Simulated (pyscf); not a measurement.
Thermochemistry of product channels of Cl–C:–Cl [singlet] + ethylene (H₂C=CH₂) on the singlet surface, in kJ/mol, from CCSD(T)/def2-TZVPP + ΔMP2(QZVPP) energies (ideal gas, 1 atm, RRHO with modes under 100 cm⁻¹ raised to 100, one conformer, R ln 2 for chiral ones without a mode under 150 cm⁻¹). Optimised with ωB97X-D3(BJ)/def2-SVP in PySCF. Correlated levels are frozen-core, on RHF or UHF. ΔMP2 is the change of the MP2 total energy from the triple- to the quadruple-zeta basis.

| products | ΔE | ΔH(298 K) | ΔG(900 K) | ΔG(1200 K) |
|---|---|---|---|---|
| cyclic C₃H₄Cl₂ (SMILES ClC1(Cl)CC1) | (withheld) | -267.2 | -107.2 | -55.8 |
| H₂C=CH–CH(Cl)–Cl | -314.9 | -300.2 | -159.8 | -115.1 |

**Question.** Complete the blanks.

**Answer.** 
- cyclic C₃H₄Cl₂ (SMILES ClC1(Cl)CC1), ΔE: -281.9

These are energies of the channels, which say nothing of barriers. cyclic C₃H₄Cl₂ (SMILES ClC1(Cl)CC1) lies 49.5 kJ/mol over its isomer H₃C–C(Cl)=CH–Cl (electronic energy, ωB97M-D3(BJ)/def2-TZVP). H₂C=CH–CH(Cl)–Cl lies 23.0 kJ/mol over its isomer H₃C–C(Cl)=CH–Cl (electronic energy, ωB97M-D3(BJ)/def2-TZVP). The CCSD(T) − MP2 part came from the unnamed code, without density fitting, on the same reference.
